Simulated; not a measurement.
# Volume per atom (Å³) in related cells

A. Ti (hcp, P6₃/mmc)
B. TiAl (P4/mmm)
C. Al (fcc, Fm-3m)

Plane-wave PAW calculations with the program, its PAW set soft_1. Each column's cells are at rest at that level. The structures are the rest points that the relaxations reached, not proven lowest.

| cell | PBE | r2SCAN (own geometry) |
|---|---|---|
| A | 17.41 | 17.33 |
| B | 16.24 | 16.07 |
| C | 16.50 | 15.91 |

With PBE the value is lowest for B and highest for A. With r2SCAN (own geometry) the value is lowest for C and highest for A.
